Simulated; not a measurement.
Compare A (`CC(C)C=O`) with its isomer B (`CC1COC1`).

Program: an electronic-structure code. Geometries: PBE0-D4/def2-TZVP. ΔE: electronic, gas phase. CBS: MP2 limit from def2 TZ/QZ plus the TZ coupled-cluster correction, frozen cores. Functionals use def2-TZVPP. B3LYP here is the variant with VWN-RPA as its local correlation; programs differ in this. One conformer a species, not always the lowest.

A:

```xyz
13

C    -0.641    1.208    0.275
C     0.304    0.008    0.246
C    -0.419   -1.321    0.326
C     1.188    0.108   -0.968
O     1.331   -0.748   -1.795
H    -1.204    1.228    1.210
H    -0.099    2.153    0.190
H    -1.359    1.153   -0.548
H     0.991    0.111    1.101
H    -1.099   -1.439   -0.520
H     0.283   -2.155    0.299
H    -1.003   -1.385    1.247
H     1.727    1.079   -1.063
```

B:

```xyz
13

C     0.8233   -1.0576    0.6907
C    -0.3381   -0.1817    0.2917
C    -0.1226    1.3364    0.2468
O    -0.5970    1.4123   -1.1036
C    -0.6446   -0.0168   -1.2023
H     1.0531   -0.9512    1.7542
H     0.6062   -2.1128    0.5045
H     1.7221   -0.7954    0.1255
H    -1.2326   -0.4455    0.8602
H    -0.7231    1.9471    0.9274
H     0.9295    1.6401    0.3243
H    -1.6175   -0.3713   -1.5554
H     0.1412   -0.4036   -1.8642
```

Q: Which isomer does CCSD(T)/CBS put lower? Give the gap. (An estimate is asked.)

A: The calculation gave: A, by 97.9 kJ/mol.

Q: Give E(B) − E(A) in kJ/mol with CCSD/def2-TZVPP, CCSD(T)/def2-TZVPP, B2PLYP, HF/def2-TZVPP, B3LYP-D4, r2SCAN-D4, ωB97M-V. (An estimate is asked.)

A: the program gave: CCSD/def2-TZVPP 97.0, CCSD(T)/def2-TZVPP 98.6, B2PLYP 105.1, HF/def2-TZVPP 108.4, B3LYP-D4 104.7, r2SCAN-D4 100.5, ωB97M-V 94.5. None reverses the order clearly.

Largest T1 diagnostic: 0.012.

In def2-TZVPP, CCSD(T) changes the Hartree–Fock value by −9.8 kJ/mol (the triples alone add +1.6 kJ/mol) and MP2 changes it by −8.4 kJ/mol. From PBE to PBE0 (25 % exact exchange), in def2-TZVPP and without D4, E(B) − E(A) moves by −6.6 kJ/mol.

Wall-clock times of runs on species here (13 atoms): PBE0-D4/def2-TZVPP single point (2 runs), 2.1 s each; B3LYP-D4/def2-TZVPP single point (2 runs), 3.4 s each; B97M-V/def2-TZVPP single point, 5.5 s; wB97M-V/def2-TZVPP single point (2 runs), 7.5 to 8.5 s each; CCSD(T)/def2-TZVPP single point (2 runs), 1.7 to 2.5 min each; PBE0-D4/def2-TZVP vibrational analysis, 2.2 min. They ran on 4 threads of Arm Neoverse V2 or Intel Xeon Platinum 8375C. The hosts were shared with other jobs. The program was a development build.
